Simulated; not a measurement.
We consider chalcopyrite CdSnP₂, described by PBEsol (PAW).

Numerical settings: plane-wave cutoff 520 eV, 8×8×8 k mesh, Fermi–Dirac smearing 0.01 eV, scalar-relativistic PAW data made under PBE.

Shape and atoms are relaxed at each volume.

Pressure at four volumes; x = ln(V/25.055 Å³). One pressure is withheld.

| V (Å³/atom) | x | P (GPa) |
|---|---|---|
| 24.052 | -0.0409 | 2.90 |
| 25.055 | 0.0000 | -0.02 |
| 25.556 | 0.0198 | -1.24 |
| 26.057 | 0.0392 | ? |

**Question.** Pass a parabola P(x) through the three rows shown, estimate the bulk modulus and its pressure derivative near zero pressure, and predict the withheld pressure.

**Answer.** Slopes between the rows: (-0.02 − (2.90))/(0.0000 − (-0.0409)) = -71.39 and (-1.24 − (-0.02))/(0.0198 − (0.0000)) = -61.62 GPa. Their difference over the span 0.0607 is c = 9.77/0.0607 = 161.0 GPa, so P(x) = 2.90 + (-71.39)(x − (-0.0409)) + 161.0 (x − (-0.0409))(x − (0.0000)). At the middle row B = −dP/dx = −[-71.39 + 161.0 × 0.0409] = 64.8 GPa, and B′ = dB/dP = 2c/B = 5.0. At x = 0.0392 the parabola gives -2.31 GPa; the run gives -2.34 GPa. The Birch–Murnaghan fit to the energies at all volumes has B0 = 64.9 GPa and B′ = 4.7.

Note: the relaxation could not lower the start's symmetry, so the cell can be a saddle point above a distorted one.

Spin–orbit coupling is not included.
